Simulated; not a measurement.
## Nudged elastic band run: C3H7NS

input.yaml

```yaml
crystal:
  periodic: [false, false, false]
  atoms:
    - { symbol: C, position_ang: [-1.431391, -0.315812, 0.452966] }
    - { symbol: "N", position_ang: [-0.444135, 0.762119, 0.515668] }
    - { symbol: C, position_ang: [0.803088, 0.728429, -0.011254] }
    - { symbol: C, position_ang: [1.196456, -0.543956, -0.710095] }
    - { symbol: S, position_ang: [1.856213, 2.073984, 0.129707] }
    - { symbol: H, position_ang: [-2.316719, -0.004595, 1.010837] }
    - { symbol: H, position_ang: [-1.728596, -0.528576, -0.581532] }
    - { symbol: H, position_ang: [-1.04339, -1.237122, 0.903089] }
    - { symbol: H, position_ang: [-0.698149, 1.624293, 0.983366] }
    - { symbol: H, position_ang: [2.200795, -0.440438, -1.117592] }
    - { symbol: H, position_ang: [0.500344, -0.778879, -1.527999] }
    - { symbol: H, position_ang: [1.182485, -1.394547, -0.01316] }
basis:
  gaussian: { orbitals: "6-31G" }
hamiltonian:
  xc: r2scan
  dispersion: d4
neb:
  order_check: false
  images: 9
  f_tol: 0.05
  max_iterations: 42
  initial_path: idpp
  final_atoms:
    - { symbol: C, position_ang: [-1.39599483, -0.35440996, 0.52835186] }
    - { symbol: "N", position_ang: [-0.38523583, 0.69734949, 0.64247743] }
    - { symbol: C, position_ang: [0.81612339, 0.71440789, 0.01718725] }
    - { symbol: C, position_ang: [1.12212254, -0.4617724, -0.86902085] }
    - { symbol: S, position_ang: [1.90972062, 2.01599784, 0.24204537] }
    - { symbol: H, position_ang: [-1.74733171, -0.46182508, -0.50529356] }
    - { symbol: H, position_ang: [-1.00566908, -1.32189375, 0.86710086] }
    - { symbol: H, position_ang: [-2.2466656, -0.0843328, 1.15731518] }
    - { symbol: H, position_ang: [-0.58204642, 1.4945206, 1.23669809] }
    - { symbol: H, position_ang: [2.10446614, -0.33207461, -1.32070105] }
    - { symbol: H, position_ang: [0.37206174, -0.56110525, -1.66698392] }
    - { symbol: H, position_ang: [1.11545002, -1.39996198, -0.29517566] }
```

Command:

```bash
$ dft run input.yaml --threads 1 --pin off --max-ram 2048MiB --backend cpu --events-out ev --progress --plain --runs-dir out
```

Output, in part (warnings, iteration lines, the closing report on the highest movable image, with atoms numbered from 0):

```
NEB end point (image 0): max|allowed force component| = 1.147e-2 eV/Å (the criterion of neb.relax_end_points is 1.000e-2)
NEB end point (image 10): max|allowed force component| = 6.767e-3 eV/Å (the criterion of neb.relax_end_points is 1.000e-2)
NEB iter   1: max|band force component| = 1.327e0 eV/Å  barrier→ = 0.3147 eV  barrier← = 0.3149 eV  Δτ_max = 0.2000 Å  (281 SCF iters)
NEB iter   2: max|band force component| = 3.940e-1 eV/Å  barrier→ = 0.0424 eV  barrier← = 0.0425 eV  CI = image 5  Δτ_max = 0.0677 Å  (253 SCF iters)
NEB iter   3: max|band force component| = 1.558e-1 eV/Å  barrier→ = 0.0275 eV  barrier← = 0.0277 eV  CI = image 5  Δτ_max = 0.0241 Å  (260 SCF iters)
NEB iter   4: max|band force component| = 1.140e-1 eV/Å  barrier→ = 0.0270 eV  barrier← = 0.0272 eV  CI = image 5  Δτ_max = 0.0090 Å  (253 SCF iters)
NEB iter   5: max|band force component| = 2.980e-2 eV/Å  barrier→ = 0.0269 eV  barrier← = 0.0271 eV  CI = image 5  Δτ_max = 0.0000 Å  (462 SCF iters)
Total energy: -15544.80418274 eV, -571.2610170691 hartree
Atom 0 at    -1.329673    -0.473529     0.693605 Å, force     0.009958    -0.002668    -0.006453 eV/Å
Atom 1 at    -0.287841     0.546992     0.799225 Å, force     0.005828    -0.010156    -0.005019 eV/Å
Atom 2 at     0.805566     0.703921     0.015395 Å, force    -0.018243     0.014254    -0.011857 eV/Å
Atom 3 at     0.998641    -0.269392    -1.117038 Å, force     0.005605    -0.007008     0.006027 eV/Å
Atom 4 at     1.915895     1.978068     0.318049 Å, force     0.005568    -0.000114     0.004071 eV/Å
Atom 5 at    -2.310091    -0.005643     0.544110 Å, force    -0.000715     0.003503     0.001388 eV/Å
Atom 6 at    -1.127174    -1.129911    -0.152716 Å, force    -0.003840     0.004506     0.006915 eV/Å
Atom 7 at    -1.365003    -1.082184     1.605327 Å, force    -0.000275    -0.000151     0.002379 eV/Å
Atom 8 at    -0.375768     1.226615     1.547984 Å, force    -0.004310    -0.002938     0.000821 eV/Å
Atom 9 at     1.908929    -0.011251    -1.656106 Å, force     0.001221    -0.001003     0.000261 eV/Å
Atom 10 at     0.153297    -0.239165    -1.818982 Å, force     0.000278     0.003301     0.003934 eV/Å
Atom 11 at     1.090222    -1.299620    -0.744853 Å, force    -0.001073    -0.001526    -0.002467 eV/Å
Dipole moment:    -0.909664    -0.785632     0.007806 e Å
```

The run converged. A vibrational analysis at the climbing image gives one clearly imaginary mode, 106i cm⁻¹: a first-order saddle point. Limits of this set-up: no polarisation functions.

Final band (atoms are numbered from 1 in the order of the input):

```json
{"image": "0", "path coordinate (Å)": "0.00", "energy (eV)": "0.000", "dihedral H7–C1–N2–H9 (°)": "116"}
{"image": "1", "path coordinate (Å)": "0.37", "energy (eV)": "0.001", "dihedral H7–C1–N2–H9 (°)": "129"}
{"image": "2", "path coordinate (Å)": "0.73", "energy (eV)": "0.007", "dihedral H7–C1–N2–H9 (°)": "143"}
{"image": "3", "path coordinate (Å)": "1.10", "energy (eV)": "0.015", "dihedral H7–C1–N2–H9 (°)": "155"}
{"image": "4", "path coordinate (Å)": "1.46", "energy (eV)": "0.023", "dihedral H7–C1–N2–H9 (°)": "167"}
{"image": "5", "path coordinate (Å)": "1.83", "energy (eV)": "0.027", "dihedral H7–C1–N2–H9 (°)": "179"}
{"image": "6", "path coordinate (Å)": "2.18", "energy (eV)": "0.024", "dihedral H7–C1–N2–H9 (°)": "-169"}
{"image": "7", "path coordinate (Å)": "2.53", "energy (eV)": "0.017", "dihedral H7–C1–N2–H9 (°)": "-158"}
{"image": "8", "path coordinate (Å)": "2.88", "energy (eV)": "0.008", "dihedral H7–C1–N2–H9 (°)": "-146"}
{"image": "9", "path coordinate (Å)": "3.23", "energy (eV)": "0.002", "dihedral H7–C1–N2–H9 (°)": "-133"}
{"image": "10", "path coordinate (Å)": "3.58", "energy (eV)": "0.000", "dihedral H7–C1–N2–H9 (°)": "-120"}
```

Run time: 2 min on 1 thread of AMD EPYC 9R45 96-Core Processor (Zen 5) (shared host), peak memory 0.17 GiB.
